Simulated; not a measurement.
Born–Oppenheimer molecular dynamics of H₅N₂ (7 atoms, charge 0, multiplicity 2). It starts from a rough guess of a transition structure, not a stationary point.

The calculation used UKS PBE0-D4/def2-SVP.

* ensemble: NVE (velocity Verlet)
* time step: 0.5 fs
* steps asked: 150
* starting velocities drawn for: 600 K
* seed: 419181

Frames 2.5 fs apart, positions in Å.

Velocities at 25 fs (Å/ps):

```
H -30.33 0.05 78.98
N 2.85 -0.42 -7.22
N 1.63 0.74 5.46
H 12.52 11.24 0.37
H -17.21 4.01 -12.67
H 6.28 -28.10 -23.21
H -33.59 8.35 -19.03
```

```xyz
7
Properties=species:S:1:pos:R:3 time_fs=25 energy_less_start_eV=-0.249 T=981
H -0.073 0.362 -0.234
N 0.198 0.392 -1.288
N -0.336 -0.339 1.258
H -0.724 0.363 -1.693
H 0.760 -0.436 -1.387
H -0.864 0.479 1.634
H 0.667 -0.244 1.522
7
Properties=species:S:1:pos:R:3 time_fs=27.5 energy_less_start_eV=0.229 T=253
H -0.122 0.357 -0.107
N 0.204 0.395 -1.299
N -0.334 -0.339 1.270
H -0.709 0.369 -1.716
H 0.715 -0.458 -1.433
H -0.845 0.428 1.590
H 0.603 -0.208 1.490
7
Properties=species:S:1:pos:R:3 time_fs=30 energy_less_start_eV=-0.091 T=743
H -0.113 0.327 -0.141
N 0.209 0.405 -1.294
N -0.337 -0.348 1.274
H -0.719 0.341 -1.772
H 0.660 -0.524 -1.491
H -0.867 0.477 1.601
H 0.657 -0.136 1.503
7
Properties=species:S:1:pos:R:3 time_fs=32.5 energy_less_start_eV=-0.231 T=950
H -0.056 0.277 -0.326
N 0.210 0.412 -1.282
N -0.339 -0.357 1.277
H -0.692 0.309 -1.808
H 0.577 -0.547 -1.529
H -0.877 0.532 1.625
H 0.694 -0.059 1.528
7
Properties=species:S:1:pos:R:3 time_fs=35 energy_less_start_eV=-0.035 T=652
H -0.034 0.205 -0.410
N 0.211 0.414 -1.282
N -0.338 -0.358 1.285
H -0.638 0.310 -1.811
H 0.502 -0.514 -1.545
H -0.836 0.502 1.619
H 0.620 -0.014 1.532
7
Properties=species:S:1:pos:R:3 time_fs=37.5 energy_less_start_eV=-0.043 T=671
H -0.098 0.105 -0.248
N 0.218 0.418 -1.301
N -0.336 -0.356 1.296
H -0.646 0.361 -1.821
H 0.501 -0.515 -1.571
H -0.812 0.449 1.604
H 0.546 0.005 1.528
7
Properties=species:S:1:pos:R:3 time_fs=40 energy_less_start_eV=0.042 T=537
H -0.150 0.044 -0.175
N 0.223 0.418 -1.313
N -0.336 -0.359 1.304
H -0.707 0.450 -1.833
H 0.559 -0.547 -1.607
H -0.884 0.471 1.616
H 0.604 0.029 1.546
7
Properties=species:S:1:pos:R:3 time_fs=42.5 energy_less_start_eV=0.022 T=573
H -0.160 0.031 -0.239
N 0.221 0.409 -1.317
N -0.335 -0.358 1.311
H -0.711 0.540 -1.803
H 0.607 -0.517 -1.635
H -0.971 0.479 1.622
H 0.661 0.028 1.561
7
Properties=species:S:1:pos:R:3 time_fs=45 energy_less_start_eV=-0.404 T=1212
H -0.119 0.068 -0.436
N 0.214 0.395 -1.312
N -0.331 -0.348 1.321
H -0.652 0.608 -1.755
H 0.623 -0.439 -1.669
H -0.990 0.405 1.601
H 0.616 -0.009 1.558
7
Properties=species:S:1:pos:R:3 time_fs=47.5 energy_less_start_eV=-0.060 T=693
H -0.111 0.059 -0.505
N 0.210 0.386 -1.309
N -0.328 -0.340 1.331
H -0.624 0.673 -1.770
H 0.645 -0.398 -1.758
H -0.989 0.332 1.587
H 0.565 -0.031 1.565
7
Properties=species:S:1:pos:R:3 time_fs=50 energy_less_start_eV=-0.231 T=958
H -0.181 -0.055 -0.336
N 0.215 0.386 -1.318
N -0.329 -0.343 1.337
H -0.626 0.741 -1.843
H 0.664 -0.380 -1.881
H -1.047 0.352 1.617
H 0.617 0.007 1.614
7
Properties=species:S:1:pos:R:3 time_fs=52.5 energy_less_start_eV=0.139 T=393
H -0.200 -0.140 -0.301
N 0.217 0.384 -1.323
N -0.329 -0.346 1.341
H -0.577 0.770 -1.889
H 0.636 -0.326 -1.964
H -1.076 0.382 1.659
H 0.633 0.057 1.668
```

Of the whole run (75 fs, mean temperature of the second half 802 K): The conserved energy stayed within 1.9 meV per atom of its start (net change -0.87 meV per atom), so the integration is sound. The kinetic energy rose, since the run started high on the potential surface and went downhill. It ends in pieces (H2N + H3N), so much of that is their flight and rotation, not heat. A run of 0.075 ps of so small a system gives no equilibrium averages.

Run time: 2.1 min on 1 thread of Intel(R) Xeon(R) 6975P-C (Granite Rapids), with other jobs on the host, peak memory 0.13 GiB.
